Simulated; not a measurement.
Frontier orbitals of C3H5N (`CC1C=N1`).

```xyz
9

C    -0.378   -0.190    1.030
C     0.413    0.352   -0.123
C     0.277   -0.137   -1.474
N    -0.341    0.936   -1.315
H    -0.678    0.614    1.708
H    -1.280   -0.695    0.681
H     0.215   -0.907    1.606
H     1.319    0.893    0.143
H     0.454   -0.866   -2.255
```

Charge 0, multiplicity 1. All single points use the PBE0-D4/def2-TZVP geometry. Basis def2-TZVPP.

Orbital energies of one run (eV). Highest occupied ones, from the top: -7.38, -8.32, -9.90, -10.72, -11.40, -12.25, -13.34, -16.07, -16.34, -20.22, -27.25, -276.70, -278.01, -278.33. Empty: -0.78, 1.40, 1.63, 2.21, 2.67, 2.98.

Question: Which functional gave them?
A. CAM-B3LYP
B. r2SCAN
C. B3LYP
D. r2SCANh

Answer: C. HOMO energies: B3LYP -7.38, r2SCANh -6.99, r2SCAN -6.50, CAM-B3LYP -9.00 eV.

B3LYP here is the variant with VWN-RPA as its local correlation; programs differ in this.

Wall-clock times of runs on this molecule (9 atoms): PBE0-D4/def2-TZVPP single point, 2.6 s; PBE0-D4/def2-TZVP relaxation, 18 s; PBE0-D4/def2-TZVP vibrational analysis, 97 s. They ran on 2 threads of Arm Neoverse V1. The hosts were shared, and the program was a development build.
